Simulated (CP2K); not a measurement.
# A workflow on SiN2H5 (SMILES N[SiH]N)

Aim: a structure relaxation (doublet SiN2H5, USVWN5/DZVP-MOLOPT-PBE0-GTH), then energy and forces (quartet SiN2H5, USVWN5/DZVP-MOLOPT-PBE0-GTH), then energy and gradient (quartet SiN2H5, USVWN5/DZVP-MOLOPT-PBE0-GTH), then energy and gradient (quartet SiN2H5, USVWN5/DZVP-MOLOPT-PBE0-GTH), then a structure relaxation (quartet SiN2H5, USVWN5/DZVP-MOLOPT-PBE0-GTH), then energy and forces (doublet SiN2H5, USVWN5/DZVP-MOLOPT-PBE0-GTH) of H5N2Si. 

The results are computed with CP2K 2026.2.

## Step 1: The system as given

SiN2H5: 8 atoms, total charge 0, spin state doublet. SMILES: `N[SiH]N`. Geometry: relaxed at PBE0-D4/def2-TZVP. This is one conformer, not always the lowest. The run starts from this shape.

Bond lengths: N1–Si2 1.713 Å, Si2–N3 1.720 Å, N1–H4 1.008 Å, N1–H5 1.005 Å, Si2–H6 1.504 Å, N3–H7 1.008 Å, N3–H8 1.008 Å. Angles: N1–Si2–N3 106.1°, N1–Si2–H6 117.2°, N3–Si2–H6 103.6°, Si2–N1–H4 122.2°, Si2–N1–H5 121.8°, Si2–N3–H7 120.2°, Si2–N3–H8 119.6°, H4–N1–H5 112.8°, H7–N3–H8 111.5°.

## Step 2: A geometry optimisation at USVWN5/DZVP-MOLOPT-PBE0-GTH (core potential, ngrids 5) (run 1)

gas.inp

```
&GLOBAL
    PROJECT_NAME gas
    RUN_TYPE GEO_OPT
    PRINT_LEVEL LOW
&END
&MOTION
    &GEO_OPT
        OPTIMIZER BFGS
        MAX_ITER 60
        MAX_FORCE 4.5E-04
        RMS_FORCE 3.0E-04
    &END
    &PRINT
        &TRAJECTORY
            &EACH
                GEO_OPT 1
            &END
        &END
        &FORCES ON
            &EACH
                GEO_OPT 1
            &END
        &END
        &RESTART OFF
        &END
        &RESTART_HISTORY OFF
        &END
    &END
&END
&FORCE_EVAL
    METHOD Quickstep
    &DFT
        BASIS_SET_FILE_NAME BASIS_MOLOPT_UZH
        POTENTIAL_FILE_NAME GTH_POTENTIALS
        MULTIPLICITY 2
        UKS T
        &QS
            METHOD GAPW_XC
            EPS_DEFAULT 1.0E-10
        &END
        &MGRID
            CUTOFF 280
            REL_CUTOFF 60
            NGRIDS 5
        &END
        &POISSON
            PERIODIC NONE
            POISSON_SOLVER MULTIPOLE
        &END
        &SCF
            SCF_GUESS ATOMIC
            EPS_SCF 1.0E-06
            MAX_SCF 50
            &OT
                MINIMIZER DIIS
                PRECONDITIONER FULL_ALL
            &END
            &OUTER_SCF
                EPS_SCF 1.0E-06
                MAX_SCF 8
            &END
        &END
        &XC
            &XC_FUNCTIONAL
                &LDA_X
                &END
                &LDA_C_VWN
                &END
            &END
        &END
        &PRINT
            &MOMENTS
                PERIODIC F
                REFERENCE COM
                MAX_MOMENT 1
            &END
            &MULLIKEN OFF
            &END
            &HIRSHFELD OFF
            &END
        &END
    &END
    &SUBSYS
        &CELL
            ABC 10.3 10.1 9.6
            PERIODIC NONE
        &END
        &COORD
            N     -1.027000     0.622100    -0.768300
            Si     0.527700     0.579900    -0.050700
            N      0.789500    -1.052600     0.425100
            H     -1.817900     0.144500    -0.364600
            H     -1.296600     1.349400    -1.406800
            H      0.716400     1.354100     1.225100
            H      0.730800    -1.794000    -0.255200
            H      1.468900    -1.260500     1.139500
        &END
        &TOPOLOGY
            &CENTER_COORDINATES
            &END
        &END
        &KIND N
            BASIS_SET DZVP-MOLOPT-PBE0-GTH-q5
            POTENTIAL GTH-PADE-q5
        &END
        &KIND Si
            BASIS_SET DZVP-MOLOPT-PBE0-GTH-q4
            POTENTIAL GTH-PADE-q4
        &END
        &KIND H
            BASIS_SET DZVP-MOLOPT-PBE0-GTH-q1
            POTENTIAL GTH-PADE-q1
        &END
    &END
&END
```

Command:

```
$ OMP_NUM_THREADS=2 cp2k.psmp gas.inp > gas.out
```

Standard output:

```text
CP2K| version string:                                       CP2K version 2026.2
[...]
 GLOBAL| Method name                                                        CP2K
[...]
 GLOBAL| Run type                                                        GEO_OPT
[...]
                             - Atoms:                                          8
[...]
                             - Spherical basis functions:                     64
[...]
 Number of electrons:                                                         10
[...]
     1 OT DIIS     0.15E+00    1.2     0.08903899       -25.5539627032 -2.56E+01
[...]
  *** SCF run converged in    17 steps ***
[...]
 ENERGY| Total FORCE_EVAL ( QS ) energy [hartree]            -26.743637870698254
[...]
 OPT| Step number                                                              0
[...]
 OPT| Total energy [hartree]                                      -26.7436378707
[...]
 OPT| Step number                                                             10
[...]
 OPT| Total energy [hartree]                                      -26.7442682586
[...]
 OPT| Step number                                                             11
[...]
 OPT| Total energy [hartree]                                      -26.7442689511
[...]
     5 OT DIIS     0.15E+00    1.8     0.00000044       -26.7442689510 -5.22E-10
  *** SCF run converged in     5 steps ***
[...]
  Overlap energy of the core charge distribution:               0.00000047983546
  Self energy of the core charge distribution:                -66.08544053186002
  Core Hamiltonian energy:                                     19.32235107587666
  Hartree energy:                                              27.96117185839989
  Exchange-correlation energy:                                 -7.77157830582409
[...]
 ENERGY| Total FORCE_EVAL ( QS ) energy [hartree]            -26.744268951003502
[...]
```

Wall time 2.1 min (2 threads of Arm Neoverse V1, shared host); peak memory 0.66 GiB.

Step by step:

```
step  energy from the first frame kept (eV)
   0                                 0.0000
   1                                -0.0144
   2                                -0.0156
   3                                -0.0159
   4                                -0.0165
   5                                -0.0167
   6                                -0.0169
   7                                -0.0170
   8                                -0.0171
   9                                -0.0171
  10                                -0.0172
  11                                -0.0172
  12                                -0.0172
```

After the run. Bond lengths: N1–Si2 1.709 Å, Si2–N3 1.719 Å, N1–H4 1.019 Å, N1–H5 1.016 Å, Si2–H6 1.497 Å, N3–H7 1.019 Å, N3–H8 1.019 Å. Angles: N1–Si2–N3 104.8°, N1–Si2–H6 116.6°, N3–Si2–H6 102.5°, Si2–N1–H4 123.2°, Si2–N1–H5 122.9°, Si2–N3–H7 120.5°, Si2–N3–H8 120.3°, H4–N1–H5 113.0°, H7–N3–H8 111.3°.

## Step 3: The quartet: energy and forces at USVWN5/DZVP-MOLOPT-PBE0-GTH (core potential, ngrids 5) (run 2)

mol.inp

```
&GLOBAL
   PROJECT_NAME mol
   RUN_TYPE ENERGY_FORCE
   PRINT_LEVEL MEDIUM
&END GLOBAL

&FORCE_EVAL
   METHOD QUICKSTEP
   &DFT
      BASIS_SET_FILE_NAME BASIS_MOLOPT_UZH
      POTENTIAL_FILE_NAME GTH_POTENTIALS
      CHARGE 0
      MULTIPLICITY 4
      UKS T
      &QS
         METHOD GAPW_XC
         EPS_DEFAULT 1.0E-10
      &END QS
      &MGRID
         CUTOFF 280
         REL_CUTOFF 60
         NGRIDS 5
      &END MGRID
      &POISSON
         PERIODIC NONE
         POISSON_SOLVER MULTIPOLE
      &END POISSON
      &SCF
         SCF_GUESS ATOMIC
         EPS_SCF 1.0E-06
         MAX_SCF 40
         &OT ON
            MINIMIZER DIIS
            PRECONDITIONER FULL_ALL
         &END OT
         &OUTER_SCF
            EPS_SCF 1.0E-06
            MAX_SCF 2
         &END OUTER_SCF
      &END SCF
      &XC
         &XC_FUNCTIONAL
            &LDA_X
            &END LDA_X
            &LDA_C_VWN
            &END LDA_C_VWN
         &END XC_FUNCTIONAL
      &END XC
      &PRINT
         &MOMENTS
            PERIODIC F
            REFERENCE COM
            MAX_MOMENT 1
         &END MOMENTS
         &MO_CUBES
            NLUMO 2
            NHOMO -1
            WRITE_CUBE F
         &END MO_CUBES
         &HIRSHFELD OFF
         &END HIRSHFELD
      &END PRINT
   &END DFT
   &SUBSYS
      &CELL
         ABC [angstrom] 10.3 10.1 9.7
         PERIODIC NONE
      &END CELL
      &COORD
         N      4.303411     5.910685     4.156843
         Si     5.871158     5.873860     4.836524
         N      6.108765     4.237176     5.305483
         H      3.517445     5.387568     4.538903
         H      4.025285     6.583193     3.448305
         H      6.060578     6.611520     6.125681
         H      6.042199     3.486823     4.619049
         H      6.768820     4.004594     6.046130
      &END COORD
      &TOPOLOGY
         &CENTER_COORDINATES
         &END CENTER_COORDINATES
      &END TOPOLOGY
      &KIND N
         BASIS_SET DZVP-MOLOPT-PBE0-GTH-q5
         POTENTIAL GTH-PADE-q5
      &END KIND
      &KIND Si
         BASIS_SET DZVP-MOLOPT-PBE0-GTH-q4
         POTENTIAL GTH-PADE-q4
      &END KIND
      &KIND H
         BASIS_SET DZVP-MOLOPT-PBE0-GTH-q1
         POTENTIAL GTH-PADE-q1
      &END KIND
   &END SUBSYS
   &PRINT
      &FORCES ON
      &END FORCES
   &END PRINT
&END FORCE_EVAL
```

Command:

```
$ OMP_NUM_THREADS=2 cp2k.psmp -i mol.inp > mol.out 2>&1
```

Standard output:

```text
CP2K| version string:                                       CP2K version 2026.2
 CP2K| Input file name                                                   mol.inp

[... 270 lines left out ...]
  Step     Update method      Time    Convergence         Total energy    Change
[... 69 lines left out ...]
  Decoupling Energy:                                               0.0001407139
[... 90 lines left out ...]
  Decoupling Energy:                                               0.0001419652
[... 90 lines left out ...]
  Decoupling Energy:                                               0.0001421904
[... 74 lines left out ...]
  outer SCF loop FAILED to converge after    3 iterations or  120 steps
[... 5 lines left out ...]
 *  \___/     SCF run NOT converged. To continue the calculation regardless,   *
 *    |             please set the keyword IGNORE_CONVERGENCE_FAILURE.         *
[... 5 lines left out ...]
 ===== Routine Calling Stack =====

            4 scf_env_do_scf
            3 qs_energies
            2 qs_forces
            1 CP2K

Program received signal SIGABRT: Process abort signal.
```

It took 2.5 min on 2 threads of Arm Neoverse V1, shared host; peak memory 0.64 GiB.

The run stopped without converging.

## Step 4: The quartet: energy and forces at USVWN5/DZVP-MOLOPT-PBE0-GTH (core potential, ngrids 5) (run 3)

run.inp

```
&GLOBAL
  PROJECT run
  RUN_TYPE ENERGY_FORCE
  PRINT_LEVEL MEDIUM
&END GLOBAL

&FORCE_EVAL
  METHOD QUICKSTEP
  &DFT
    BASIS_SET_FILE_NAME BASIS_MOLOPT_UZH
    POTENTIAL_FILE_NAME GTH_POTENTIALS
    MULTIPLICITY 4
    UKS T
    &QS
      METHOD GAPW_XC
      EPS_DEFAULT 1.0E-10
    &END QS
    &MGRID
      CUTOFF 280
      REL_CUTOFF 60
      NGRIDS 5
    &END MGRID
    &POISSON
      PERIODIC NONE
      POISSON_SOLVER MULTIPOLE
    &END POISSON
    &SCF
      SCF_GUESS ATOMIC
      EPS_SCF 1.0E-06
      MAX_SCF 80
      ADDED_MOS 3
      LEVEL_SHIFT 0.3
      &DIAGONALIZATION
        ALGORITHM STANDARD
      &END DIAGONALIZATION
      &MIXING
        METHOD DIRECT_P_MIXING
        ALPHA 0.4
      &END MIXING
    &END SCF
    &XC
      &XC_FUNCTIONAL
        &LDA_X
        &END LDA_X
        &LDA_C_VWN
        &END LDA_C_VWN
      &END XC_FUNCTIONAL
    &END XC
    &PRINT
      &MOMENTS
        PERIODIC F
        REFERENCE COM
        MAX_MOMENT 1
      &END MOMENTS
      &MO ON
        ENERGIES T
        OCCUPATION_NUMBERS T
        NDIGITS 6
        &EACH
          QS_SCF 0
        &END EACH
        ADD_LAST NUMERIC
      &END MO
      &HIRSHFELD OFF
      &END HIRSHFELD
    &END PRINT
  &END DFT
  &SUBSYS
    &CELL
      ABC 10.3 10.1 9.7
      PERIODIC NONE
    &END CELL
    &COORD
      N      4.303411     5.910685     4.156843
      Si     5.871158     5.873860     4.836524
      N      6.108765     4.237176     5.305483
      H      3.517445     5.387568     4.538903
      H      4.025285     6.583193     3.448305
      H      6.060578     6.611520     6.125681
      H      6.042199     3.486823     4.619049
      H      6.768820     4.004594     6.046130
    &END COORD
    &TOPOLOGY
      &CENTER_COORDINATES
      &END CENTER_COORDINATES
    &END TOPOLOGY
    &KIND N
      BASIS_SET DZVP-MOLOPT-PBE0-GTH-q5
      POTENTIAL GTH-PADE-q5
    &END KIND
    &KIND Si
      BASIS_SET DZVP-MOLOPT-PBE0-GTH-q4
      POTENTIAL GTH-PADE-q4
    &END KIND
    &KIND H
      BASIS_SET DZVP-MOLOPT-PBE0-GTH-q1
      POTENTIAL GTH-PADE-q1
    &END KIND
  &END SUBSYS
  &PRINT
    &FORCES ON
    &END FORCES
  &END PRINT
&END FORCE_EVAL
```

Command:

```
$ OMP_NUM_THREADS=2 cp2k.psmp run.inp > run.out
```

Standard output:

```text
CP2K| version string:                                       CP2K version 2026.2
 CP2K| Input file name                                                   run.inp

[... 297 lines left out ...]
  Decoupling Energy:                                               0.0001463579
[... 43 lines left out ...]
  Decoupling Energy:                                               0.0001478303
[... 43 lines left out ...]
  Decoupling Energy:                                               0.0001478860
[... 55 lines left out ...]
 *  \___/     SCF run NOT converged. To continue the calculation regardless,   *
 *    |             please set the keyword IGNORE_CONVERGENCE_FAILURE.         *
[... 5 lines left out ...]
 ===== Routine Calling Stack =====

            4 scf_env_do_scf
            3 qs_energies
            2 qs_forces
            1 CP2K

Program received signal SIGABRT: Process abort signal.
```

Wall time 91 s (2 threads of Arm Neoverse V1, shared host); peak memory 0.64 GiB.

The run stopped without converging.

## Step 5: The quartet: energy and gradient at USVWN5/DZVP-MOLOPT-PBE0-GTH (core potential, ngrids 5) (run 4)

qs.inp

```
&GLOBAL
   PROJECT_NAME qs
   RUN_TYPE ENERGY_FORCE
   PRINT_LEVEL MEDIUM
&END GLOBAL
&FORCE_EVAL
   METHOD QUICKSTEP
   &DFT
      BASIS_SET_FILE_NAME BASIS_MOLOPT_UZH
      POTENTIAL_FILE_NAME GTH_POTENTIALS
      MULTIPLICITY 4
      UKS T
      &QS
         METHOD GAPW_XC
         EPS_DEFAULT 1.0E-10
      &END QS
      &MGRID
         CUTOFF 280
         REL_CUTOFF 60
         NGRIDS 5
      &END MGRID
      ! no periodic images
      &POISSON
         PERIODIC NONE
         POISSON_SOLVER MULTIPOLE
      &END POISSON
      ! SCF settings
      &SCF
         SCF_GUESS ATOMIC
         EPS_SCF 1.0E-06
         MAX_SCF 40
         &OT
            MINIMIZER CG
            PRECONDITIONER FULL_ALL
         &END OT
         &OUTER_SCF
            EPS_SCF 1.0E-06
            MAX_SCF 5
         &END OUTER_SCF
      &END SCF
      &XC
         &XC_FUNCTIONAL
            &LDA_X
            &END LDA_X
            &LDA_C_VWN
            &END LDA_C_VWN
         &END XC_FUNCTIONAL
      &END XC
      &PRINT
         &MOMENTS
            PERIODIC F
            REFERENCE COM
            MAX_MOMENT 1
         &END MOMENTS
         &MO_CUBES
            NLUMO 2
            NHOMO -1
            WRITE_CUBE F
         &END MO_CUBES
         &HIRSHFELD OFF
         &END HIRSHFELD
      &END PRINT
   &END DFT
   ! structure
   &SUBSYS
      ! vacuum box
      &CELL
         ABC 10.3 10.1 9.7
         PERIODIC NONE
      &END CELL
      &COORD
         N      4.303411     5.910685     4.156843
         Si     5.871158     5.873860     4.836524
         N      6.108765     4.237176     5.305483
         H      3.517445     5.387568     4.538903
         H      4.025285     6.583193     3.448305
         H      6.060578     6.611520     6.125681
         H      6.042199     3.486823     4.619049
         H      6.768820     4.004594     6.046130
      &END COORD
      &TOPOLOGY
         &CENTER_COORDINATES
         &END CENTER_COORDINATES
      &END TOPOLOGY
      &KIND N
         BASIS_SET DZVP-MOLOPT-PBE0-GTH-q5
         POTENTIAL GTH-PADE-q5
      &END KIND
      &KIND Si
         BASIS_SET DZVP-MOLOPT-PBE0-GTH-q4
         POTENTIAL GTH-PADE-q4
      &END KIND
      &KIND H
         BASIS_SET DZVP-MOLOPT-PBE0-GTH-q1
         POTENTIAL GTH-PADE-q1
      &END KIND
   &END SUBSYS
   ! extra output
   &PRINT
      &FORCES ON
      &END FORCES
   &END PRINT
&END FORCE_EVAL
```

Command:

```
$ OMP_NUM_THREADS=2 cp2k.psmp -i qs.inp -o qs.out
```

Standard output:

```text
CP2K| version string:                                       CP2K version 2026.2
[...]
 GLOBAL| Method name                                                        CP2K
[...]
 GLOBAL| Run type                                                   ENERGY_FORCE
[...]
 DFT| Spin unrestricted (spin-polarized) Kohn-Sham calculation               UKS
 DFT| Multiplicity                                                             4
[...]
 DFT| Charge                                                                   0
[...]
 FUNCTIONAL| LDA_X:
[...]
 FUNCTIONAL| LDA_C_VWN:
[...]
 QS| Method:                                                             GAPW_XC
[...]
 QS| Density cutoff [a.u.]:                                                140.0
[...]
 QS| Relative density cutoff [a.u.]:                                        30.0
[...]
                             - Atoms:                                          8
[...]
                             - Spherical basis functions:                     64
[...]
 Number of electrons:                                                         11
[...]
     1 OT CG       0.15E+00    1.5     0.09574052       -25.2036630485 -2.52E+01
[...]
     7 OT CG       0.35E+00    1.6     0.00000091       -26.5055910971 -1.16E-09
  *** SCF run converged in     7 steps ***
[...]
  Overlap energy of the core charge distribution:               0.00000047983300
  Self energy of the core charge distribution:                -66.08544053186002
  Core Hamiltonian energy:                                     19.39122154902291
  Hartree energy:                                              28.05287830547836
  Exchange-correlation energy:                                 -7.70539339691073
[...]
 HOMO - LUMO gap [eV] :    0.393069
[...]
 ENERGY| Total FORCE_EVAL ( QS ) energy [hartree]            -26.505591097319623
[...]
```

Run time: 1.9 min. Hardware: 2 threads of Arm Neoverse V1, shared host; peak memory 0.64 GiB.

(Part 1 of 2 ends here.)
